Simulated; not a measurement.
Two isomers of C3H5FOS: A = `CSC1(F)CO1`, B = `C=C(O)SCF`.

Gas-phase electronic energies from the program, PBE0-D4/def2-TZVP geometries. CBS: MP2 limit from def2 TZ/QZ plus the TZ coupled-cluster correction, frozen cores. DFT in def2-TZVPP. B3LYP here is the variant with VWN-RPA as its local correlation; programs differ in this. Each species was taken in one conformer, which may not be the lowest.

A:

Z-matrix (Å, degrees):
```
C
S 1 1.802
H 1 1.089 2 110.9
H 1 1.090 2 110.5 3 -123.0
H 1 1.090 2 106.3 3 118.5
C 2 1.769 1 98.6 3 63.2
C 6 1.452 2 122.3 1 141.7
F 6 1.357 2 113.3 1 -67.6
O 6 1.380 2 119.7 1 69.2
H 7 1.086 6 120.3 2 -6.5
H 7 1.086 6 117.8 2 148.7
```

B:

Z-matrix (Å, degrees):
```
C
S 1 1.787
F 1 1.388 2 112.2
H 1 1.091 2 107.0 3 118.5
H 1 1.091 2 110.8 3 -120.5
C 2 1.765 1 100.0 3 76.5
O 6 1.351 2 117.1 1 -47.7
C 6 1.329 2 120.9 1 134.9
H 7 0.964 6 110.0 2 -9.8
H 8 1.083 6 120.1 2 172.1
H 8 1.079 6 120.4 2 -8.0
```

Q: Which is lower in electronic energy at CCSD(T)/CBS, and by how much? (Estimate.)

A: Computed: B, by 49.3 kJ/mol.

Q: Give E(B) − E(A) in kJ/mol with ωB97M-V, MP2/def2-TZVPP, PBE-D4, PBE0-D4, CCSD/def2-TZVPP, B2PLYP, B3LYP. (Best estimate.)

A: Computed: ωB97M-V -41.8, MP2/def2-TZVPP -42.4, PBE-D4 -44.1, PBE0-D4 -38.6, CCSD/def2-TZVPP -44.0, B2PLYP -50.8, B3LYP -54.2. None reverses the order clearly.

Largest T1 diagnostic: 0.013.

From PBE to PBE0 (25 % exact exchange), in def2-TZVPP and without D4, E(B) − E(A) moves by +5.4 kJ/mol.

Wall-clock times of runs on species here (11 atoms): PBE-D4/def2-TZVPP single point (2 runs), 2 to 2.9 s each; B97M-V/def2-TZVPP single point, 11 s; PBE0-D4/def2-TZVP relaxation (2 runs), 26 to 43 s each; CCSD(T)/def2-TZVPP single point (2 runs), 2.3 to 5.2 min each. They ran on 4 threads of Arm Neoverse V2 or Intel Xeon Platinum 8488C. The hosts were shared with other jobs. The program was a development build.
